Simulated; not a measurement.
Results of LDA (plane waves, PAW) for tetradymite Bi₂Se₃.

Rigid layers of the crystal as relaxed at this level are moved apart or together:

| run | layer repeat (Å) | energy against free layers (meV/Å²) | gap on the mesh (eV) |
|---|---|---|---|
| 1 | 9.2467 | -16.65 | 0.055 |
| 2 | 9.3967 | -16.58 | 0.013 |
| 3 | 9.5467 | -15.73 | 0.102 |
| 4 | 9.7467 | -13.93 | 0.235 |
| 5 | 10.047 | -10.78 | 0.433 |
| 6 | 10.547 | -6.12 | 0.612 |
| 7 | 11.547 | -1.32 | 0.707 |
| 8 | 13.547 | 0.18 | 0.768 |

The lowest energy of these points lies at a layer repeat of 9.25 Å. This is the shortest repeat that was run, so the points don't bracket the minimum, and it isn't to be read as the equilibrium spacing. The small positive energy at the widest repeat is a numerical offset against the free layers, not a repulsion.

Spin–orbit coupling is not included.

Note: the cell comes from a level without a dispersion term, which matters for the spacing of layers, chains or molecules.

The program is a quantum-chemistry and plane-wave code.
